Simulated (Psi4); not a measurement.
# SiH3S (SMILES [SiH2]S): U-r2SCAN/def2-QZVPPD (density fitting, sweep point 7)

Aim: the vertical doublet–quartet gap of SiH3S at U-r2SCAN/def2-QZVPPD (density fitting, sweep point 7), from 2 runs. Input form: a Python script.

Program for the calculation: Psi4 1.11.

**1. The system as given**

The species is SiH3S (5 atoms), meant as a doublet with charge 0. SMILES: `[SiH2]S`. The shape is that of a PBE0-D4/def2-TZVP optimisation. This is one conformer, not always the lowest.

Bond lengths: Si1–S2 2.132 Å, Si1–H3 1.492 Å, Si1–H4 1.488 Å, S2–H5 1.344 Å. Angles: Si1–S2–H5 94.7°, S2–Si1–H3 111.4°, S2–Si1–H4 105.0°, H3–Si1–H4 110.5°.

**2. A single-point energy at U-r2SCAN/def2-QZVPPD (density fitting, sweep point 7)**

File calc.py:

```python
import psi4

psi4.set_memory('1600 MB')
psi4.set_num_threads(1)
psi4.set_output_file('psi4.out', False)

m = psi4.geometry("""
0 2
Si    -0.096300    -0.694000    -0.309300
S      0.273100     1.406000    -0.294500
H     -0.094500    -1.256800     1.073000
H     -1.440300    -0.843200    -0.929900
H      1.407800     1.314300     0.419300
symmetry c1
""")

options = {'reference': 'uks', 'puream': True, 'scf_type': 'df', 'dft_radial_points': 99, 'dft_spherical_points': 590, 'maxiter': 150}
psi4.set_options(options)

energy_value, wavefunction = psi4.energy("r2scan/def2-QZVPPD", return_wfn=True)
print(f'r2scan/def2-QZVPPD energy: {energy_value:.10f} Eh')
for k, v in sorted(psi4.core.scalar_variables().items()):
    print(f'{k:45s} {v:18.10f}')
```

Started as:

```console
$ python calc.py
```

psi4.out:

```text
Psi4 1.11 release

   => Loading Basis Set <=

    Name: DEF2-QZVPPD
    Role: ORBITAL
    Keyword: BASIS

         ---------------------------------------------------------
                                   SCF
                              UKS Reference
                        1 Threads,   1525 MiB Core
         ---------------------------------------------------------

  ==> Geometry <==

    Molecular point group: c1
    Full point group: C1

    Geometry (in Angstrom), charge = 0, multiplicity = 2:

       Center              X                  Y                   Z               Mass
    ------------   -----------------  -----------------  -----------------  -----------------
         SI          -0.190141016083    -1.086947836187    -0.031365265026    27.976926534650
         S            0.179258983917     1.013052163813    -0.016565265026    31.972071174400
         H           -0.188341016083    -1.649747836187     1.350934734974     1.007825032230
         H           -1.534141016083    -1.236147836187    -0.651965265026     1.007825032230
         H            1.313958983917     0.921352163813     0.697234734974     1.007825032230

  Running in c1 symmetry.

  Rotational constants: A =      2.97637  B =      0.22367  C =      0.21355 [cm^-1]
  Rotational constants: A =  89229.34911  B =   6705.57325  C =   6402.18573 [MHz]
  Nuclear repulsion =   80.927895414172028

  Charge       = 0
  Multiplicity = 2
  Electrons    = 33
  Nalpha       = 17
  Nbeta        = 16

  ==> Algorithm <==

  SCF Algorithm Type is DF.
  DIIS enabled.
  MOM disabled.
  Fractional occupation disabled.
  Guess Type is SAD.
  Energy threshold   = 1.00e-06
  Density threshold  = 1.00e-06
  Integral threshold = 1.00e-12

  ==> Primary Basis <==

  Basis Set: DEF2-QZVPPD
    Blend: DEF2-QZVPPD
    Number of shells: 82
    Number of basis functions: 254
    Number of Cartesian functions: 303
    Spherical Harmonics?: true
    Max angular momentum: 4

  ==> DFT Potential <==

   => LibXC <=

    Version 7.1.2

   => Composite Functional: R2SCAN <=

    r2SCAN Meta-GGA XC Functional  (0.1021/acs.jpclett.0c02405)

    Deriv               =              1
    GGA                 =           TRUE
    Meta                =           TRUE

    Exchange Hybrid     =          FALSE
    MP2 Hybrid          =          FALSE

   => Exchange Functionals <=

    1.0000   XC_MGGA_X_R2SCAN

   => Correlation Functionals <=

    1.0000   XC_MGGA_C_R2SCAN

   => LibXC Density Thresholds  <==

    XC_MGGA_C_R2SCAN:  1.00E-15
    XC_MGGA_X_R2SCAN:  1.00E-11

   => Molecular Quadrature <=

    Radial Scheme          =       TREUTLER
    Pruning Scheme         =           NONE
    Nuclear Scheme         =       TREUTLER

    Blocking Scheme        =         OCTREE
    BS radius alpha        =              1
    Pruning alpha          =              1
    Radial Points          =             99
    Spherical Points       =            590
    Total Points           =         283305
    Total Blocks           =           2116
    Max Points             =            256
    Max Functions          =            252
    Weights Tolerance      =       1.00E-15

   => Loading Basis Set <=

    Name: (DEF2-QZVPPD AUX)
    Role: JKFIT
    Keyword: DF_BASIS_SCF

  ==> Integral Setup <==

  DFHelper Memory: AOs need 0.159 GiB; user supplied 0.159 GiB.
  SCF_SUBTYPE=INCORE selected. In-core MEM_DF algorithm will be used.
  Using in-core AOs.

  ==> MemDFJK: Density-Fitted J/K Matrices <==

    J tasked:                   Yes
    K tasked:                    No
    wK tasked:                   No
    Memory [MiB]:               163
    Algorithm:                 Core
    Schwarz Cutoff:           1E-12
    Mask sparsity (%):       2.5761
    Fitting Condition:        1E-10

   => Auxiliary Basis Set <=

  Basis Set: (DEF2-QZVPPD AUX)
    Blend: DEF2-UNIVERSAL-JKFIT
    Number of shells: 94
    Number of basis functions: 310
    Number of Cartesian functions: 370
    Spherical Harmonics?: true
    Max angular momentum: 4

  Cached 20.0% of DFT collocation blocks in 0.795 [GiB].

  Minimum eigenvalue in the overlap matrix is 7.5393364350E-05.
  Reciprocal condition number of the overlap matrix is 8.4739945316E-06.
    Using symmetric orthogonalization.

  ==> Pre-Iterations <==

  SCF Guess: Superposition of Atomic Densities via on-the-fly atomic UHF (no occupation information).

   -------------------------
    Irrep   Nso     Nmo
   -------------------------
     A        254     254
   -------------------------
    Total     254     254
   -------------------------

  ==> Iterations <==

                           Total Energy        Delta E     RMS |[F,P]|

   @DF-UKS iter SAD:  -689.13319298233216   -6.89133e+02   0.00000e+00
   @DF-UKS iter   1:  -689.35695488061742   -2.23762e-01   2.19637e-03 DIIS/ADIIS
   @DF-UKS iter   2:  -689.37634220536086   -1.93873e-02   1.75468e-03 DIIS/ADIIS
   @DF-UKS iter   3:  -689.44755506826050   -7.12129e-02   3.30777e-04 DIIS/ADIIS
   @DF-UKS iter   4:  -689.45155197542192   -3.99691e-03   5.75262e-05 DIIS
   @DF-UKS iter   5:  -689.45163921939115   -8.72440e-05   2.69627e-05 DIIS
   @DF-UKS iter   6:  -689.45166448776695   -2.52684e-05   7.54284e-06 DIIS
   @DF-UKS iter   7:  -689.45166660824941   -2.12048e-06   3.43300e-06 DIIS
   @DF-UKS iter   8:  -689.45166705976101   -4.51512e-07   1.16256e-06 DIIS
   @DF-UKS iter   9:  -689.45166712014986   -6.03889e-08   1.55151e-07 DIIS
  Energy and wave function converged.

  ==> Post-Iterations <==

   Electrons on quadrature grid:
      Nalpha   =   17.0000000458 ; deviation = 4.576e-08
      Nbeta    =   16.0000000527 ; deviation = 5.265e-08
      Ntotal   =   33.0000000984 ; deviation = 9.841e-08

   @Spin Contamination Metric:   5.103073873E-03
   @S^2 Expected:                7.500000000E-01
   @S^2 Observed:                7.551030739E-01
   @S   Expected:                5.000000000E-01
   @S   Observed:                5.000000000E-01

    Orbital Energies [Eh]
    ---------------------

    Alpha Occupied:

       1A    -88.544008     2A    -65.841207     3A     -7.861867
       4A     -5.806398     5A     -5.803855     6A     -5.800157
       7A     -5.223220     8A     -3.567765     9A     -3.564494
      10A     -3.562572    11A     -0.710819    12A     -0.499056
      13A     -0.398479    14A     -0.335165    15A     -0.323355
      16A     -0.273003    17A     -0.194228

    Alpha Virtual:

      18A     -0.023954    19A     -0.017958    20A      0.010202
      21A      0.022762    22A      0.031109    23A      0.043804
      24A      0.048216    25A      0.049117    26A      0.080942
      27A      0.087429    28A      0.097655    29A      0.109572
      30A      0.125711    31A      0.133527    32A      0.144519
      33A      0.145187    34A      0.154072    35A      0.162596
      36A      0.169230    37A      0.174391    38A      0.196290
      39A      0.216521    40A      0.228512    41A      0.245027
      42A      0.257565    43A      0.264698    44A      0.284093
      45A      0.285312    46A      0.301360    47A      0.306728
      48A      0.315769    49A      0.338632    50A      0.340865
      51A      0.353098    52A      0.363244    53A      0.367478
      54A      0.378083    55A      0.390835    56A      0.395768
      57A      0.411060    58A      0.421747    59A      0.434415
      60A      0.454890    61A      0.466258    62A      0.483501
      63A      0.504594    64A      0.543022    65A      0.573531
      66A      0.664653    67A      0.672384    68A      0.679953
      69A      0.698301    70A      0.709470    71A      0.722336
      72A      0.733184    73A      0.774757    74A      0.780022
      75A      0.801061    76A      0.821509    77A      0.839356
      78A      0.871906    79A      0.895917    80A      0.905583
      81A      0.928558    82A      0.960662    83A      0.966025
      84A      0.982152    85A      1.008905    86A      1.011127
      87A      1.041075    88A      1.061233    89A      1.104622
      90A      1.119202    91A      1.126309    92A      1.153584
      93A      1.169357    94A      1.178878    95A      1.201188
      96A      1.218710    97A      1.236992    98A      1.288597
      99A      1.309093   100A      1.327247   101A      1.340898
     102A      1.364075   103A      1.374589   104A      1.441720
     105A      1.522932   106A      1.546626   107A      1.565534
     108A      1.725247   109A      1.811333   110A      1.842661
     111A      1.849578   112A      1.870130   113A      1.894611
     114A      1.913207   115A      1.989615   116A      2.006347
     117A      2.014335   118A      2.049598   119A      2.084469
     120A      2.120059   121A      2.130098   122A      2.149697
     123A      2.186065   124A      2.198564   125A      2.224966
     126A      2.258120   127A      2.305752   128A      2.351716
     129A      2.363122   130A      2.372154   131A      2.407450
     132A      2.434712   133A      2.463657   134A      2.493201
     135A      2.532999   136A      2.580082   137A      2.610346
     138A      2.632584   139A      2.673065   140A      2.682572
     141A      2.754748   142A      2.764082   143A      2.772290
     144A      2.823265   145A      2.827900   146A      2.843701
     147A      2.870540   148A      2.902378   149A      2.909258
     150A      2.934982   151A      2.948167   152A      3.005208
     153A      3.012790   154A      3.147337   155A      3.171326
     156A      3.236550   157A      3.275252   158A      3.303538
     159A      3.313986   160A      3.335742   161A      3.376500
     162A      3.403188   163A      3.428548   164A      3.447235
     165A      3.463265   166A      3.510411   167A      3.536090
     168A      3.542783   169A      3.594479   170A      3.642500
     171A      3.659066   172A      3.743558   173A      3.795262
     174A      3.839662   175A      3.908325   176A      4.000677
     177A      4.024697   178A      4.220108   179A      4.265927
     180A      4.358999   181A      4.528894   182A      4.591562
     183A      4.913626   184A      5.509281   185A      5.545642
     186A      5.661946   187A      5.692750   188A      5.885803
     189A      6.005774   190A      6.028869   191A      6.041654
     192A      6.083282   193A      6.087100   194A      6.138342
     195A      6.265583   196A      6.275448   197A      6.302143
     198A      6.416275   199A      6.465286   200A      6.477276
     201A      6.583409   202A      6.621166   203A      6.731261
     204A      6.791088   205A      6.846180   206A      6.878097
     207A      6.927284   208A      7.041508   209A      7.096210
     210A      7.105420   211A      7.125710   212A      7.170500
     213A      7.615793   214A      8.027884   215A      8.101520
     216A      8.107617   217A      8.191628   218A      8.233558
     219A      8.254173   220A      8.273722   221A      8.300299
     222A      8.314146   223A      8.335046   224A      8.370278
     225A      8.458355   226A      8.770990   227A      8.773318
     228A      8.820631   229A      8.829546   230A      8.848039
     231A      8.886522   232A      8.914383   233A      8.921016
     234A      8.965150   235A      9.010676   236A      9.110589
     237A      9.128483   238A      9.185149   239A      9.253922
     240A      9.511324   241A      9.532905   242A     10.814570
     243A     11.642774   244A     12.448477   245A     12.489641
     246A     16.623070   247A     24.793602   248A     28.752754
     249A     28.990734   250A     29.164087   251A     58.388748
     252A     84.721583   253A    316.470448   254A    451.817761

    Beta Occupied:

       1A    -88.542941     2A    -65.837633     3A     -7.861283
       4A     -5.805840     5A     -5.802662     6A     -5.798390
       7A     -5.220472     8A     -3.562146     9A     -3.559852
      10A     -3.559060    11A     -0.705849    12A     -0.480596
      13A     -0.393535    14A     -0.328851    15A     -0.314795
      16A     -0.259056

    Beta Virtual:

      17A     -0.110455    18A     -0.017195    19A     -0.004504
      20A      0.028178    21A      0.034571    22A      0.037329
      23A      0.047604    24A      0.048479    25A      0.059223
      26A      0.085568    27A      0.093361    28A      0.112272
      29A      0.128442    30A      0.130612    31A      0.146660
      32A      0.149267    33A      0.156596    34A      0.158367
      35A      0.169012    36A      0.172423    37A      0.174415
      38A      0.203204    39A      0.227420    40A      0.238202
      41A      0.256831    42A      0.266959    43A      0.273958
      44A      0.292134    45A      0.301924    46A      0.307221
      47A      0.324644    48A      0.327919    49A      0.342606
      50A      0.352877    51A      0.371125    52A      0.379324
      53A      0.384741    54A      0.394977    55A      0.398893
      56A      0.416229    57A      0.421772    58A      0.435434
      59A      0.457581    60A      0.468552    61A      0.489243
      62A      0.507278    63A      0.519713    64A      0.553130
      65A      0.585563    66A      0.683686    67A      0.685666
      68A      0.700306    69A      0.723918    70A      0.733087
      71A      0.743015    72A      0.747724    73A      0.789742
      74A      0.797691    75A      0.821296    76A      0.846864
      77A      0.861898    78A      0.899680    79A      0.919008
      80A      0.927237    81A      0.951400    82A      0.981615
      83A      0.992670    84A      1.010091    85A      1.021036
      86A      1.029197    87A      1.057347    88A      1.078266
      89A      1.117420    90A      1.129499    91A      1.139209
      92A      1.166383    93A      1.186527    94A      1.190759
      95A      1.211719    96A      1.234074    97A      1.247036
      98A      1.308345    99A      1.323543   100A      1.340254
     101A      1.351169   102A      1.375569   103A      1.386408
     104A      1.461096   105A      1.534687   106A      1.563620
     107A      1.579850   108A      1.734399   109A      1.824363
     110A      1.860125   111A      1.870755   112A      1.885127
     113A      1.907812   114A      1.930999   115A      2.000485
     116A      2.018302   117A      2.026463   118A      2.071791
     119A      2.097059   120A      2.141779   121A      2.148843
     122A      2.167477   123A      2.198240   124A      2.216210
     125A      2.239035   126A      2.274240   127A      2.318290
     128A      2.362468   129A      2.375905   130A      2.380669
     131A      2.419066   132A      2.446509   133A      2.477589
     134A      2.502930   135A      2.540469   136A      2.594020
     137A      2.628374   138A      2.639989   139A      2.683273
     140A      2.686896   141A      2.764146   142A      2.771926
     143A      2.780140   144A      2.830357   145A      2.833066
     146A      2.850349   147A      2.873728   148A      2.908533
     149A      2.917725   150A      2.949003   151A      2.956104
     152A      3.010278   153A      3.024096   154A      3.155337
     155A      3.183300   156A      3.242752   157A      3.284056
     158A      3.309344   159A      3.325601   160A      3.345017
     161A      3.384841   162A      3.412866   163A      3.436969
     164A      3.449681   165A      3.468338   166A      3.522686
     167A      3.538190   168A      3.546709   169A      3.607036
     170A      3.652186   171A      3.662714   172A      3.749973
     173A      3.799605   174A      3.845557   175A      3.916261
     176A      4.006919   177A      4.037115   178A      4.228504
     179A      4.275774   180A      4.366002   181A      4.533205
     182A      4.596599   183A      4.916525   184A      5.512384
     185A      5.551302   186A      5.666487   187A      5.700763
     188A      5.888944   189A      5.985449   190A      6.010187
     191A      6.019742   192A      6.067186   193A      6.085811
     194A      6.135694   195A      6.246999   196A      6.256140
     197A      6.292957   198A      6.402999   199A      6.449426
     200A      6.462735   201A      6.581172   202A      6.618727
     203A      6.729266   204A      6.775851   205A      6.833276
     206A      6.866966   207A      6.913080   208A      7.041687
     209A      7.096340   210A      7.102296   211A      7.123980
     212A      7.169525   213A      7.620676   214A      8.027733
     215A      8.095135   216A      8.109792   217A      8.186517
     218A      8.232531   219A      8.254803   220A      8.274227
     221A      8.296771   222A      8.312792   223A      8.326466
     224A      8.359299   225A      8.457060   226A      8.772774
     227A      8.776873   228A      8.812716   229A      8.834817
     230A      8.841796   231A      8.882388   232A      8.916942
     233A      8.919793   234A      8.964582   235A      9.011091
     236A      9.112050   237A      9.125355   238A      9.183140
     239A      9.253563   240A      9.513096   241A      9.524639
     242A     10.814771   243A     11.643916   244A     12.451030
     245A     12.495496   246A     16.639228   247A     24.796530
     248A     28.757045   249A     28.992898   250A     29.165522
     251A     58.396201   252A     84.723341   253A    316.472915
     254A    451.817798

    Final Occupation by Irrep:
              A
    DOCC [    16 ]
    SOCC [     1 ]
    NA   [    17 ]
    NB   [    16 ]

  @DF-UKS Final Energy:  -689.45166712014986

   => Energetics <=

    Nuclear Repulsion Energy =             80.9278954141720277
    One-Electron Energy =               -1114.1304200682120609
    Two-Electron Energy =                 391.4085258724551295
    DFT Exchange-Correlation Energy =     -47.6576683385650597
    Empirical Dispersion Energy =           0.0000000000000000
    VV10 Nonlocal Energy =                  0.0000000000000000
    Total Energy =                       -689.4516671201498639

  UHF NO Occupations:
  HONO-2 :   15  A 1.9996290
  HONO-1 :   16  A 1.9983336
  HONO-0 :   17  A 1.0000000
  LUNO+0 :   18  A 0.0016664
  LUNO+1 :   19  A 0.0003710
  LUNO+2 :   20  A 0.0003044
  LUNO+3 :   21  A 0.0001492

Computation Completed

Properties will be evaluated at   0.000000,   0.000000,   0.000000 [a0]

Properties computed using the SCF density matrix

 Multipole Moments:

 ------------------------------------------------------------------------------------
     Multipole            Electronic (a.u.)      Nuclear  (a.u.)        Total (a.u.)
 ------------------------------------------------------------------------------------

 L = 1.  Multiply by 2.5417464519 to convert [e a0] to [Debye]
 Dipole X            :          0.5963620           -0.3823928            0.2139692
 Dipole Y            :          1.6695748           -1.8386631           -0.1690883
 Dipole Z            :         -1.1262137            1.3077779            0.1815642
 Magnitude           :                                                    0.3276266

 ------------------------------------------------------------------------------------

	total time  =        214 seconds =       3.57 minutes
```

On the terminal:

```text
r2scan/def2-QZVPPD energy: -689.4516671201 Eh
CURRENT ENERGY                                   -689.4516671201
CURRENT REFERENCE ENERGY                         -689.4516671201
DD SOLVATION ENERGY                                 0.0000000000
DFT FUNCTIONAL TOTAL ENERGY                      -689.4516671201
DFT TOTAL ENERGY                                 -689.4516671201
DFT VV10 ENERGY                                     0.0000000000
DFT XC ENERGY                                     -47.6576683386
GRID ELECTRONS ALPHA                               17.0000000458
GRID ELECTRONS BETA                                16.0000000527
GRID ELECTRONS TOTAL                               33.0000000984
NUCLEAR REPULSION ENERGY                           80.9278954142
ONE-ELECTRON ENERGY                             -1114.1304200682
PCM POLARIZATION ENERGY                             0.0000000000
PE ENERGY                                           0.0000000000
SCF ITERATION ENERGY                             -689.4516671201
SCF ITERATIONS                                      9.0000000000
SCF TOTAL ENERGY                                 -689.4516671201
TWO-ELECTRON ENERGY                               391.4085258725
XC GRID RADIAL POINTS                              99.0000000000
XC GRID SPHERICAL POINTS                          590.0000000000
XC GRID TOTAL POINTS                           283305.0000000000
```

Wall time 3.6 min (1 thread of Intel Xeon Platinum 8488C (Sapphire Rapids), shared host); peak memory 1.2 GiB.

(Part 1 of 2 ends here.)
